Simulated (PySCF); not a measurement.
# OsOF5 radical: EPR parameters

What do calculations give for the EPR parameters of OsOF5 radical (`[O]=[Os@OH15]([F])([F])([F])([F])[F]`)?

Programs: PySCF 2.14.0, with routines of our own; each step states its level. All values are computed. Atoms count from 0.

### Step 1. The starting structure

7 atoms, charge 0, multiplicity 2; geometry from: GFN2-xTB.

### Step 2. Optimising the geometry at PBE0-D3(BJ)/def2-SVP

The job: settings as JSON, then the geometry in Å.

```
{"job": {"xc": "PBE0", "basis": "def2-SVP", "d3": "d3bj", "grid": 1, "maxiter": 30, "shake": 0.01, "kind": "geom"}, "charge": 0, "multiplicity": 2}
O      0.303570    -0.462280    -1.620200
Os     0.012420    -0.031180    -0.107780
F      1.554790     0.935010     0.056590
F     -0.848840     1.524830    -0.524410
F      0.864700    -1.504580     0.588890
F     -0.273610     0.424470     1.544150
F     -1.579090    -0.915360     0.012830
```

Command:

```console
> OMP_NUM_THREADS=1 python heavy_run.py task.json out
```

One launch serves the whole session: the jobs run in the order shown.

Output:

```text
step   0  E = -664.09231711  max force = 0.104386
step   1  E = -664.09709187  max force = 0.058640
step   2  E = -664.10929763  max force = 0.021483
step   3  E = -664.10845838  max force = 0.011821
step   4  E = -664.11031575  max force = 0.007184
step   5  E = -664.11035597  max force = 0.006269
step   6  E = -664.11060532  max force = 0.004115
step   7  E = -664.11059781  max force = 0.004678
step   8  E = -664.11064579  max force = 0.003298
step   9  E = -664.11063403  max force = 0.003393
step  10  E = -664.11067066  max force = 0.001980
step  11  E = -664.11069470  max force = 0.000365
step  12  E = -664.11071229  max force = 0.001085
step  13  E = -664.11072769  max force = 0.001204
step  14  E = -664.11073275  max force = 0.000490
step  15  E = -664.11073378  max force = 0.000356
optimisation converged
```

It took 3.3 min on 1 thread of Intel Xeon Platinum 8488C, shared host; peak memory 0.54 GiB.

Relaxation path: (the energy doesn't fall at every step)

| step | energy from step 0 (eV) | largest force component (eV/Å) |
| --- | --- | --- |
| 0 | 0.0000 | 5.3677 |
| 1 | -0.1299 | 3.0154 |
| 2 | -0.4621 | 1.1047 |
| 3 | -0.4392 | 0.6079 |
| 4 | -0.4898 | 0.3694 |
| 5 | -0.4909 | 0.3224 |
| 6 | -0.4976 | 0.2116 |
| 7 | -0.4974 | 0.2406 |
| 8 | -0.4987 | 0.1696 |
| 9 | -0.4984 | 0.1745 |
| 10 | -0.4994 | 0.1018 |
| 11 | -0.5001 | 0.0188 |
| 12 | -0.5006 | 0.0558 |
| 13 | -0.5010 | 0.0619 |
| 14 | -0.5011 | 0.0252 |
| 15 | -0.5011 | 0.0183 |

Close pairs (by a distance rule), those that changed most:

| bond | before (Å) | after (Å) | change (Å) |
| --- | --- | --- | --- |
| Os1–F5 | 1.737 | 1.860 | +0.122 |
| O0–Os1 | 1.599 | 1.660 | +0.061 |
| Os1–F6 | 1.825 | 1.849 | +0.024 |
| Os1–F3 | 1.827 | 1.848 | +0.021 |
| Os1–F2 | 1.827 | 1.848 | +0.020 |
| Os1–F4 | 1.839 | 1.848 | +0.009 |

The next job starts from the end point, and lists it.

| at the end point | value |
| --- | --- |
| point group (found at 0.08 Å tolerance) | C4v |
| rotational constants (GHz, main isotopes) | 2.114, 2.113, 1.960 |
| dipole moment (D) | 1.67 |
| ⟨S²⟩ | 0.764 |

### Step 3. EPR parameters: BP86/pcH-1 Os:dyall-v2z (BP86), spin–orbit

The job: settings as JSON, then the geometry in Å.

```
{"job": {"kind": "hepr", "xc": "BP86", "basis": {"default": "pcH-1", "Os": "dyall-v2z"}, "rel": "so"}, "charge": 0, "multiplicity": 2}
O      0.407146    -0.480518    -1.669447
Os     0.031860    -0.034161    -0.114885
F      1.625520     0.851880     0.184409
F     -0.746570     1.570957    -0.597245
F      0.748654    -1.556285     0.650258
F     -0.397955     0.453409     1.627406
F     -1.634325    -0.834495    -0.130751
```

Method: BP86/pcH-1 Os:dyall-v2z EPR parameters from three collinear SCF solutions, X2C with spin-orbit coupling, screened-nuclear two-electron part, Gaussian nuclei, gas phase.

Output:

```text
spin-free SCF
start: lowest of 5 solutions in x2c-SVPall, at 0.0000 0.0000 0.0000 0.0000 0.0000 Eh above it
final grid: 85000 points
cycle   1  E = -17832.9912421609  dE = -1.207e+00  |g| = 2.556e-01  |ddm| = 1.253e+00
cycle   2  E = -17832.9374622482  dE =  5.378e-02  |g| = 4.803e-01  |ddm| = 2.517e-01
cycle   3  E = -17832.9596418187  dE = -2.218e-02  |g| = 3.596e-01  |ddm| = 3.158e-01
cycle   4  E = -17832.9596449978  dE = -3.179e-06  |g| = 3.091e-01  |ddm| = 2.493e-01
cycle   5  E = -17832.9957724541  dE = -3.613e-02  |g| = 3.285e-02  |ddm| = 1.610e-01
cycle   6  E = -17832.9958076999  dE = -3.525e-05  |g| = 2.729e-02  |ddm| = 2.681e-02
cycle   7  E = -17832.9960556848  dE = -2.480e-04  |g| = 7.821e-03  |ddm| = 1.838e-02
cycle   8  E = -17832.9960734742  dE = -1.779e-05  |g| = 2.224e-03  |ddm| = 4.336e-03
cycle   9  E = -17832.9960750200  dE = -1.546e-06  |g| = 6.289e-04  |ddm| = 1.320e-03
cycle  10  E = -17832.9960750882  dE = -6.826e-08  |g| = 3.906e-04  |ddm| = 3.706e-04
cycle  11  E = -17832.9960751404  dE = -5.217e-08  |g| = 4.846e-05  |ddm| = 2.377e-04
cycle  12  E = -17832.9960751401  dE =  3.056e-10  |g| = 5.953e-05  |ddm| = 5.160e-05
converged SCF energy = -17832.9960751401
two-component SCF, magnetisation along principal axis 1
cycle   1  E = -17824.3783169748  dE = -1.782e+04  |FDS-SDF| = 4.744e+02
cycle   2  E = -17847.4458562826  dE = -2.307e+01  |FDS-SDF| = 6.911e-01
cycle   3  E = -17847.4450716210  dE =  7.847e-04  |FDS-SDF| = 1.915e-01
cycle   4  E = -17847.4360624391  dE =  9.009e-03  |FDS-SDF| = 3.289e-01
cycle   5  E = -17847.4435292684  dE = -7.467e-03  |FDS-SDF| = 1.239e-01
cycle   6  E = -17847.4455388582  dE = -2.010e-03  |FDS-SDF| = 6.817e-02
cycle   7  E = -17847.4462967401  dE = -7.579e-04  |FDS-SDF| = 1.451e-02
cycle   8  E = -17847.4463188947  dE = -2.215e-05  |FDS-SDF| = 8.526e-03
cycle   9  E = -17847.4463319450  dE = -1.305e-05  |FDS-SDF| = 7.906e-04
cycle  10  E = -17847.4463320361  dE = -9.105e-08  |FDS-SDF| = 1.345e-04
cycle  11  E = -17847.4463320391  dE = -3.012e-09  |FDS-SDF| = 4.969e-05
converged, E = -17847.4463320391
two-component SCF, magnetisation along principal axis 2
cycle   1  E = -17824.3783169749  dE = -1.782e+04  |FDS-SDF| = 4.744e+02
cycle   2  E = -17847.4458559915  dE = -2.307e+01  |FDS-SDF| = 6.911e-01
cycle   3  E = -17847.4450717265  dE =  7.843e-04  |FDS-SDF| = 1.915e-01
cycle   4  E = -17847.4360700101  dE =  9.002e-03  |FDS-SDF| = 3.289e-01
cycle   5  E = -17847.4435389540  dE = -7.469e-03  |FDS-SDF| = 1.237e-01
cycle   6  E = -17847.4455449238  dE = -2.006e-03  |FDS-SDF| = 6.788e-02
cycle   7  E = -17847.4462962347  dE = -7.513e-04  |FDS-SDF| = 1.456e-02
cycle   8  E = -17847.4463186127  dE = -2.238e-05  |FDS-SDF| = 8.532e-03
cycle   9  E = -17847.4463315777  dE = -1.297e-05  |FDS-SDF| = 7.900e-04
cycle  10  E = -17847.4463316686  dE = -9.095e-08  |FDS-SDF| = 1.345e-04
cycle  11  E = -17847.4463316717  dE = -3.045e-09  |FDS-SDF| = 4.841e-05
converged, E = -17847.4463316717
two-component SCF, magnetisation along principal axis 3
cycle   1  E = -17824.3783169748  dE = -1.782e+04  |FDS-SDF| = 4.744e+02
cycle   2  E = -17847.4458191547  dE = -2.307e+01  |FDS-SDF| = 6.911e-01
cycle   3  E = -17847.4450765081  dE =  7.426e-04  |FDS-SDF| = 1.930e-01
cycle   4  E = -17847.4367541018  dE =  8.322e-03  |FDS-SDF| = 3.349e-01
cycle   5  E = -17847.4440789887  dE = -7.325e-03  |FDS-SDF| = 1.179e-01
cycle   6  E = -17847.4458642043  dE = -1.785e-03  |FDS-SDF| = 4.781e-02
cycle   7  E = -17847.4462404750  dE = -3.763e-04  |FDS-SDF| = 1.692e-02
cycle   8  E = -17847.4462749476  dE = -3.447e-05  |FDS-SDF| = 9.238e-03
cycle   9  E = -17847.4462900800  dE = -1.513e-05  |FDS-SDF| = 6.382e-04
cycle  10  E = -17847.4462901337  dE = -5.375e-08  |FDS-SDF| = 9.976e-05
cycle  11  E = -17847.4462901347  dE = -9.713e-10  |FDS-SDF| = 5.228e-05
converged, E = -17847.4462901347

g tensor 1.60901 1.60952 1.84272   isotropic 1.68708

Hyperfine (MHz)
atom isotope      a_iso        A1        A2        A3
  0    17O        3.47      -2.10       6.24       6.27
  1  187Os     -118.19    -200.05     -77.35     -77.17
  2    19F       35.33    -314.35      28.83     391.51
  3    19F       35.58    -314.61      28.75     392.61
  4    19F       36.80    -315.35      29.20     396.53
  5    19F       -2.46      -4.56      -4.00       1.16
  6    19F       37.23    -314.76      29.52     396.93

Field gradients (au) and densities at the nuclei (bohr^-3)
atom        Vxx        Vyy        Vzz        centre      nuclear mean
  0 O      0.3909     0.3933    -0.7842        314.157        314.147
  1 Os     0.4783     0.4837    -0.9621    1682285.401    1553050.138
  2 F     -0.6553    -0.8064     1.4616        453.072        453.052
  3 F     -0.6605    -0.8021     1.4626        453.071        453.051
  4 F     -0.6760    -0.7897     1.4658        453.071        453.051
  5 F     -0.2893    -0.2946     0.5839        453.063        453.043
  6 F     -0.6821    -0.7874     1.4695        453.071        453.051
without picture change
  1 Os                          -1.4638                   4338114.542
```

Wall time 3.1 min (1 thread of Intel Xeon Platinum 8488C, shared host); peak memory 1.5 GiB.

Key values:

| quantity | value |
| --- | --- |
| g(iso) | 1.6871 |

Mulliken spin populations:

| atom | value (e) |
| --- | --- |
| O0 | -0.07 |
| Os1 | 0.67 |
| F2 | 0.10 |
| F3 | 0.10 |
| F4 | 0.10 |
| F5 | -0.01 |
| F6 | 0.10 |

### Step 4. EPR parameters: PBE/pcH-1 Os:dyall-v2z (PBE), spin–orbit

Settings changed since step 3:

```diff
@@ -1,2 +1,2 @@
-{"job": {"kind": "hepr", "xc": "BP86", "basis": {"default": "pcH-1", "Os": "dyall-v2z"}, "rel": "so"}, "charge": 0, "multiplicity": 2}
+{"job": {"kind": "hepr", "xc": "PBE", "basis": {"default": "pcH-1", "Os": "dyall-v2z"}, "rel": "so"}, "charge": 0, "multiplicity": 2}
 O      0.407146    -0.480518    -1.669447
```

Method: PBE/pcH-1 Os:dyall-v2z EPR parameters from three collinear SCF solutions, X2C with spin-orbit coupling, screened-nuclear two-electron part, Gaussian nuclei, gas phase.

Output:

```text
spin-free SCF
start: lowest of 4 solutions in x2c-SVPall, at 0.0000 0.0000 0.0000 0.0000 Eh above it
final grid: 85000 points
cycle   1  E = -17830.3401426211  dE = -1.205e+00  |g| = 2.399e+00  |ddm| = 1.258e+00
cycle   2  E = -17830.2876259548  dE =  5.252e-02  |g| = 4.667e-01  |ddm| = 2.490e-01
cycle   3  E = -17829.1131793365  dE =  1.174e+00  |g| = 2.175e+00  |ddm| = 1.024e+00
cycle   4  E = -17830.2295075205  dE = -1.116e+00  |g| = 5.500e-01  |ddm| = 9.223e-01
cycle   5  E = -17830.3429468990  dE = -1.134e-01  |g| = 7.853e-02  |ddm| = 2.995e-01
cycle   6  E = -17830.3427332977  dE =  2.136e-04  |g| = 7.800e-02  |ddm| = 6.601e-02
cycle   7  E = -17830.3448587863  dE = -2.125e-03  |g| = 1.192e-02  |ddm| = 4.877e-02
cycle   8  E = -17830.3448995557  dE = -4.077e-05  |g| = 3.600e-03  |ddm| = 6.405e-03
cycle   9  E = -17830.3449010471  dE = -1.491e-06  |g| = 2.500e-03  |ddm| = 2.105e-03
cycle  10  E = -17830.3449030605  dE = -2.013e-06  |g| = 6.792e-04  |ddm| = 1.512e-03
cycle  11  E = -17830.3449031601  dE = -9.956e-08  |g| = 4.239e-04  |ddm| = 5.088e-04
cycle  12  E = -17830.3449032136  dE = -5.348e-08  |g| = 1.337e-04  |ddm| = 2.097e-04
cycle  13  E = -17830.3449032147  dE = -1.142e-09  |g| = 1.217e-04  |ddm| = 1.182e-04
cycle  14  E = -17830.3449032190  dE = -4.307e-09  |g| = 5.970e-05  |ddm| = 8.045e-05
converged SCF energy = -17830.3449032190
two-component SCF, magnetisation along principal axis 1
cycle   1  E = -17821.7300265303  dE = -1.782e+04  |FDS-SDF| = 4.743e+02
cycle   2  E = -17844.7887260937  dE = -2.306e+01  |FDS-SDF| = 6.921e-01
cycle   3  E = -17844.7879627989  dE =  7.633e-04  |FDS-SDF| = 1.914e-01
cycle   4  E = -17844.7793771825  dE =  8.586e-03  |FDS-SDF| = 3.277e-01
cycle   5  E = -17844.7868860855  dE = -7.509e-03  |FDS-SDF| = 1.145e-01
cycle   6  E = -17844.7888013487  dE = -1.915e-03  |FDS-SDF| = 4.805e-02
cycle   7  E = -17844.7891410176  dE = -3.397e-04  |FDS-SDF| = 1.844e-02
cycle   8  E = -17844.7891867163  dE = -4.570e-05  |FDS-SDF| = 8.615e-03
cycle   9  E = -17844.7891999904  dE = -1.327e-05  |FDS-SDF| = 7.524e-04
cycle  10  E = -17844.7892000732  dE = -8.281e-08  |FDS-SDF| = 1.379e-04
cycle  11  E = -17844.7892000770  dE = -3.791e-09  |FDS-SDF| = 2.632e-05
converged, E = -17844.7892000770
two-component SCF, magnetisation along principal axis 2
cycle   1  E = -17821.7300265304  dE = -1.782e+04  |FDS-SDF| = 4.743e+02
cycle   2  E = -17844.7887258471  dE = -2.306e+01  |FDS-SDF| = 6.921e-01
cycle   3  E = -17844.7879627804  dE =  7.631e-04  |FDS-SDF| = 1.914e-01
cycle   4  E = -17844.7793823491  dE =  8.580e-03  |FDS-SDF| = 3.277e-01
cycle   5  E = -17844.7868923779  dE = -7.510e-03  |FDS-SDF| = 1.144e-01
cycle   6  E = -17844.7888083063  dE = -1.916e-03  |FDS-SDF| = 4.761e-02
cycle   7  E = -17844.7891399641  dE = -3.317e-04  |FDS-SDF| = 1.855e-02
cycle   8  E = -17844.7891864120  dE = -4.645e-05  |FDS-SDF| = 8.625e-03
cycle   9  E = -17844.7891997187  dE = -1.331e-05  |FDS-SDF| = 7.518e-04
cycle  10  E = -17844.7891998012  dE = -8.255e-08  |FDS-SDF| = 1.379e-04
cycle  11  E = -17844.7891998050  dE = -3.831e-09  |FDS-SDF| = 2.638e-05
converged, E = -17844.7891998050
two-component SCF, magnetisation along principal axis 3
cycle   1  E = -17821.7300265303  dE = -1.782e+04  |FDS-SDF| = 4.743e+02
cycle   2  E = -17844.7886879116  dE = -2.306e+01  |FDS-SDF| = 6.921e-01
cycle   3  E = -17844.7879487916  dE =  7.391e-04  |FDS-SDF| = 1.931e-01
cycle   4  E = -17844.7794842666  dE =  8.465e-03  |FDS-SDF| = 3.387e-01
cycle   5  E = -17844.7865618379  dE = -7.078e-03  |FDS-SDF| = 1.278e-01
cycle   6  E = -17844.7883029946  dE = -1.741e-03  |FDS-SDF| = 6.725e-02
cycle   7  E = -17844.7891306654  dE = -8.277e-04  |FDS-SDF| = 1.277e-02
cycle   8  E = -17844.7891431087  dE = -1.244e-05  |FDS-SDF| = 8.998e-03
cycle   9  E = -17844.7891575283  dE = -1.442e-05  |FDS-SDF| = 6.148e-04
cycle  10  E = -17844.7891575726  dE = -4.438e-08  |FDS-SDF| = 1.060e-04
cycle  11  E = -17844.7891575744  dE = -1.750e-09  |FDS-SDF| = 2.509e-05
converged, E = -17844.7891575744

g tensor 1.61253 1.61304 1.84758   isotropic 1.69105

Hyperfine (MHz)
atom isotope      a_iso        A1        A2        A3
  0    17O        4.06      -1.91       7.03       7.07
  1  187Os     -122.52    -203.49     -82.12     -81.96
  2    19F       42.16    -307.54      36.81     397.21
  3    19F       42.44    -307.76      36.77     398.31
  4    19F       43.70    -308.44      37.30     402.26
  5    19F       -2.75      -5.21      -4.72       1.68
  6    19F       44.15    -307.84      37.62     402.66

Field gradients (au) and densities at the nuclei (bohr^-3)
atom        Vxx        Vyy        Vzz        centre      nuclear mean
  0 O      0.3789     0.3812    -0.7600        313.697        313.686
  1 Os     0.4808     0.4862    -0.9671    1680832.569    1551466.864
  2 F     -0.6507    -0.8063     1.4570        452.466        452.446
  3 F     -0.6557    -0.8022     1.4579        452.465        452.445
  4 F     -0.6711    -0.7900     1.4611        452.465        452.445
  5 F     -0.2894    -0.2946     0.5839        452.457        452.437
  6 F     -0.6771    -0.7877     1.4648        452.465        452.445
without picture change
  1 Os                          -1.4660                   4334519.256
```

It took 3 min on 1 thread of Intel Xeon Platinum 8488C, shared host; peak memory 1.5 GiB.

From this job:

| quantity | value |
| --- | --- |
| g(iso) | 1.6910 |

### Step 5. EPR parameters: B3LYP/pcH-1 Os:dyall-v2z (B3LYP), spin–orbit

Settings changed since step 4:

```diff
@@ -1,2 +1,2 @@
-{"job": {"kind": "hepr", "xc": "PBE", "basis": {"default": "pcH-1", "Os": "dyall-v2z"}, "rel": "so"}, "charge": 0, "multiplicity": 2}
+{"job": {"kind": "hepr", "xc": "B3LYP", "basis": {"default": "pcH-1", "Os": "dyall-v2z"}, "rel": "so"}, "charge": 0, "multiplicity": 2}
 O      0.407146    -0.480518    -1.669447
```

Level: B3LYP/pcH-1 Os:dyall-v2z EPR parameters from three collinear SCF solutions, X2C with spin-orbit coupling, screened-nuclear two-electron part, Gaussian nuclei, gas phase.

Output:

```text
spin-free SCF
start: lowest of 5 solutions in x2c-SVPall, at 0.0000 0.0000 0.0000 0.0000 0.0000 Eh above it
final grid: 85000 points
cycle   1  E = -17830.9758738443  dE = -1.198e+00  |g| = 2.228e-01  |ddm| = 1.229e+00
cycle   2  E = -17830.9420782211  dE =  3.380e-02  |g| = 4.159e-01  |ddm| = 2.077e-01
cycle   3  E = -17830.9685164153  dE = -2.644e-02  |g| = 2.078e-01  |ddm| = 2.288e-01
cycle   4  E = -17830.9732392547  dE = -4.723e-03  |g| = 1.450e-01  |ddm| = 1.327e-01
cycle   5  E = -17830.9807521271  dE = -7.513e-03  |g| = 1.769e-02  |ddm| = 7.293e-02
cycle   6  E = -17830.9808181881  dE = -6.606e-05  |g| = 7.206e-03  |ddm| = 9.215e-03
cycle   7  E = -17830.9808320160  dE = -1.383e-05  |g| = 2.877e-03  |ddm| = 4.658e-03
cycle   8  E = -17830.9808340383  dE = -2.022e-06  |g| = 1.174e-03  |ddm| = 1.624e-03
cycle   9  E = -17830.9808345060  dE = -4.677e-07  |g| = 8.123e-05  |ddm| = 6.466e-04
cycle  10  E = -17830.9808345144  dE = -8.367e-09  |g| = 4.859e-05  |ddm| = 1.450e-04
converged SCF energy = -17830.9808345144
two-component SCF, magnetisation along principal axis 1
cycle   1  E = -17822.3677058399  dE = -1.782e+04  |FDS-SDF| = 4.741e+02
cycle   2  E = -17845.4098951994  dE = -2.304e+01  |FDS-SDF| = 1.273e+00
cycle   3  E = -17845.4134680224  dE = -3.573e-03  |FDS-SDF| = 1.382e-01
cycle   4  E = -17845.4125335531  dE =  9.345e-04  |FDS-SDF| = 1.916e-01
cycle   5  E = -17845.4139669201  dE = -1.433e-03  |FDS-SDF| = 5.965e-02
cycle   6  E = -17845.4145021392  dE = -5.352e-04  |FDS-SDF| = 2.048e-02
cycle   7  E = -17845.4146641309  dE = -1.620e-04  |FDS-SDF| = 1.020e-02
cycle   8  E = -17845.4147523475  dE = -8.822e-05  |FDS-SDF| = 6.138e-03
cycle   9  E = -17845.4148925329  dE = -1.402e-04  |FDS-SDF| = 2.551e-03
cycle  10  E = -17845.4149176556  dE = -2.512e-05  |FDS-SDF| = 1.969e-03
cycle  11  E = -17845.4149245778  dE = -6.922e-06  |FDS-SDF| = 1.111e-03
cycle  12  E = -17845.4149259442  dE = -1.366e-06  |FDS-SDF| = 4.976e-04
cycle  13  E = -17845.4149261962  dE = -2.520e-07  |FDS-SDF| = 1.808e-04
cycle  14  E = -17845.4149262773  dE = -8.112e-08  |FDS-SDF| = 1.335e-04
cycle  15  E = -17845.4149263161  dE = -3.879e-08  |FDS-SDF| = 1.417e-04
cycle  16  E = -17845.4149263292  dE = -1.307e-08  |FDS-SDF| = 1.124e-04
cycle  17  E = -17845.4149263421  dE = -1.295e-08  |FDS-SDF| = 7.553e-05
converged, E = -17845.4149263421
two-component SCF, magnetisation along principal axis 2
cycle   1  E = -17822.3677058399  dE = -1.782e+04  |FDS-SDF| = 4.741e+02
cycle   2  E = -17845.4098952519  dE = -2.304e+01  |FDS-SDF| = 1.273e+00
cycle   3  E = -17845.4134680942  dE = -3.573e-03  |FDS-SDF| = 1.382e-01
cycle   4  E = -17845.4125336121  dE =  9.345e-04  |FDS-SDF| = 1.916e-01
cycle   5  E = -17845.4139669949  dE = -1.433e-03  |FDS-SDF| = 5.965e-02
cycle   6  E = -17845.4145022151  dE = -5.352e-04  |FDS-SDF| = 2.048e-02
cycle   7  E = -17845.4146642043  dE = -1.620e-04  |FDS-SDF| = 1.020e-02
cycle   8  E = -17845.4147524170  dE = -8.821e-05  |FDS-SDF| = 6.138e-03
cycle   9  E = -17845.4148925847  dE = -1.402e-04  |FDS-SDF| = 2.550e-03
cycle  10  E = -17845.4149176955  dE = -2.511e-05  |FDS-SDF| = 1.968e-03
cycle  11  E = -17845.4149246109  dE = -6.915e-06  |FDS-SDF| = 1.111e-03
cycle  12  E = -17845.4149259739  dE = -1.363e-06  |FDS-SDF| = 4.970e-04
cycle  13  E = -17845.4149262241  dE = -2.502e-07  |FDS-SDF| = 1.797e-04
cycle  14  E = -17845.4149263040  dE = -7.990e-08  |FDS-SDF| = 1.325e-04
cycle  15  E = -17845.4149263418  dE = -3.775e-08  |FDS-SDF| = 1.407e-04
cycle  16  E = -17845.4149263545  dE = -1.269e-08  |FDS-SDF| = 1.114e-04
cycle  17  E = -17845.4149263672  dE = -1.269e-08  |FDS-SDF| = 7.482e-05
converged, E = -17845.4149263672
two-component SCF, magnetisation along principal axis 3
cycle   1  E = -17822.3677058400  dE = -1.782e+04  |FDS-SDF| = 4.741e+02
cycle   2  E = -17845.4099138054  dE = -2.304e+01  |FDS-SDF| = 1.273e+00
cycle   3  E = -17845.4134984379  dE = -3.585e-03  |FDS-SDF| = 1.383e-01
cycle   4  E = -17845.4125589999  dE =  9.394e-04  |FDS-SDF| = 1.919e-01
cycle   5  E = -17845.4139986824  dE = -1.440e-03  |FDS-SDF| = 5.973e-02
cycle   6  E = -17845.4145348107  dE = -5.361e-04  |FDS-SDF| = 2.055e-02
cycle   7  E = -17845.4146953536  dE = -1.605e-04  |FDS-SDF| = 1.019e-02
cycle   8  E = -17845.4147816624  dE = -8.631e-05  |FDS-SDF| = 6.111e-03
cycle   9  E = -17845.4149142441  dE = -1.326e-04  |FDS-SDF| = 2.450e-03
cycle  10  E = -17845.4149364174  dE = -2.217e-05  |FDS-SDF| = 1.923e-03
cycle  11  E = -17845.4149426253  dE = -6.208e-06  |FDS-SDF| = 1.077e-03
cycle  12  E = -17845.4149439061  dE = -1.281e-06  |FDS-SDF| = 4.788e-04
cycle  13  E = -17845.4149441358  dE = -2.297e-07  |FDS-SDF| = 1.676e-04
cycle  14  E = -17845.4149441994  dE = -6.359e-08  |FDS-SDF| = 1.255e-04
cycle  15  E = -17845.4149442228  dE = -2.341e-08  |FDS-SDF| = 1.462e-04
cycle  16  E = -17845.4149442321  dE = -9.277e-09  |FDS-SDF| = 1.006e-04
cycle  17  E = -17845.4149442408  dE = -8.782e-09  |FDS-SDF| = 6.998e-05
converged, E = -17845.4149442408

g tensor 1.61922 1.61965 1.84144   isotropic 1.69344

Hyperfine (MHz)
atom isotope      a_iso        A1        A2        A3
  0    17O        8.90      -6.00      16.32      16.37
  1  187Os     -142.95    -229.28     -99.86     -99.72
  2    19F       85.78    -255.57      99.03     413.89
  3    19F       86.32    -255.50      99.25     415.20
  4    19F       87.92    -255.90     100.00     419.67
  5    19F       -4.26      -7.60      -2.61      -2.58
  6    19F       88.38    -255.31     100.33     420.11

Field gradients (au) and densities at the nuclei (bohr^-3)
atom        Vxx        Vyy        Vzz        centre      nuclear mean
  0 O      0.4594     0.4618    -0.9212        313.384        313.374
  1 Os     0.3557     0.3616    -0.7174    1679270.653    1550163.301
  2 F     -0.7290    -0.8295     1.5585        451.907        451.887
  3 F     -0.7344    -0.8249     1.5594        451.907        451.887
  4 F     -0.7504    -0.8120     1.5624        451.906        451.886
  5 F     -0.3421    -0.3477     0.6898        451.892        451.872
  6 F     -0.7567    -0.8096     1.5663        451.906        451.886
without picture change
  1 Os                          -1.2068                   4330605.061
```

Wall time 14 min (1 thread of Intel Xeon Platinum 8488C, shared host); peak memory 1.7 GiB.

From this job:

| quantity | value |
| --- | --- |
| g(iso) | 1.6934 |

(Part 1 of 2 ends here.)
